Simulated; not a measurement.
`CC(C)[SiH3]` + NH₃ → `N[SiH3]` + `CCC`  (ligand exchange at the Si–C bond)

Isolated molecules relaxed with PBE0-D4/def2-TZVP; ΔE leaves out vibrations. CCSD(T)/CBS is the MP2 limit (def2-TZVPP, def2-QZVPP) plus CCSD(T) − MP2 in def2-TZVPP, frozen cores. This one scheme is used for every species. DFT in def2-TZVPP. B3LYP here is the variant with VWN-RPA as its local correlation; programs differ in this.

CCSD(T)/CBS gives -0.55 eV.

(1) Another level gave -0.56 eV. Which?
A. HF/def2-TZVPP
B. CAM-B3LYP-D4/def2-TZVPP
C. B3LYP/def2-TZVPP
D. ωB97M-V/def2-TZVPP

(2) What do rigid-rotor, harmonic-oscillator terms from PBE0-D4/def2-TZVP frequencies (298.15 K, 1 bar) make of the CCSD(T)/CBS value? (An estimate is asked.)

Largest T1 diagnostic among the species: 0.010.

Answers

(1) D. ωB97M-V -0.56, B3LYP -0.67, CAM-B3LYP-D4 -0.62, HF/def2-TZVPP -0.79 eV.

(2) The calculation gave: ΔZPE = +0.03 eV, ΔH = -0.54 eV, ΔS = 14 J/(mol·K), ΔG = -0.58 eV.

Leaving LDA and LC-ωPBE aside and taking each functional with its dispersion term where it has one, the values, not all of them listed here, spread over 0.18 eV, from B2PLYP to revPBE-D4. LDA lies +0.04 eV from PBE without D4. In def2-TZVPP, CCSD(T) changes the Hartree–Fock value by +0.24 eV (the triples alone add +0.04 eV) and MP2 changes it by +0.24 eV. From BLYP to BHLYP (50 % exact exchange), in def2-TZVPP and without D4, ΔE moves by −0.06 eV.

CCSD(T)/CBS has its own doubt, a few kJ/mol and more with outer-core shells, so smaller differences from it don't rank the levels.

Wall times of runs on species here (4 to 14 atoms): LC-wPBE/def2-TZVPP single point (3 runs), 0.7 to 2.6 s each; CAM-B3LYP-D4/def2-TZVPP single point (4 runs), 0.56 to 3.6 s each; PBE0-D4/def2-TZVP relaxation (4 runs), 2.4 to 16 s each; PBE0-D4/def2-TZVP vibrational analysis (4 runs), 7.5 s to 2.5 min each. They ran on 2 to 4 threads of various AMD EPYC and Arm Neoverse processors (where recorded). Some hosts were shared, so the times are rough. The program was a development build.
